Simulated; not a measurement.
**Ligand exchange: C5H11N + BH2(OH) → C5H10O + BH2(NH2)**

Species: C5H11N `NC1CCCC1`, singlet; BH2(OH), singlet; C5H10O (cyclopentanol) `OC1CCCC1`, singlet; BH2(NH2), singlet. The partners trade NH2 for OH: C–NH2 and B–OH bonds give way to C–OH and B–NH2.

Shapes, held fixed at every level: PBE0-D4/def2-TZVP. Flexible molecules stand in one conformer, not always the lowest. Programs: an electronic-structure code. Electronic energies: no zero-point or thermal term.

Question: Estimate ΔE of this reaction.

Answer: The highest level, CCSD(T)/CBS estimate, gives ΔE = +6.8 kJ/mol; the levels span +2.6 to +15.0. The column of differences is taken from that level and isn't an error. No measured value is set beside it here. The CBS estimate extrapolates MP2 from def2-TZVPP and def2-QZVPP and adds CCSD(T) − MP2 in the triple-zeta set, cores frozen.

```csv
level,kind,ΔE (kJ/mol),less CCSD(T)/CBS estimate
PBE0-D4/def2-TZVPP,global hybrid,+2.6,-4.2
r2SCAN0-D4/def2-TZVPP,global hybrid,+3.1,-3.7
B2PLYP/def2-TZVPP,double hybrid,+4.6,-2.2
MP2/def2-SVP,perturbation theory,+15.0,+8.2
MP2/def2-TZVPP,perturbation theory,+9.3,+2.5
CCSD(T)/def2-SVP,coupled cluster or CI,+12.0,+5.2
CCSD/def2-SVP,coupled cluster or CI,+12.4,+5.6
CCSD(T)/CBS estimate,coupled cluster or CI,+6.8,0.0
```

Timing: 23 of the runs behind this (inputs of 5 to 17 atoms) took 0.3 s to 1.7 min of wall time each (median 4.4 s), on 2 threads of AMD EPYC 7R13 (where recorded), plus one NVIDIA H100 GPU for 11 of the runs. Some hosts and some GPUs were shared, so the times are rough. The program was a development build.
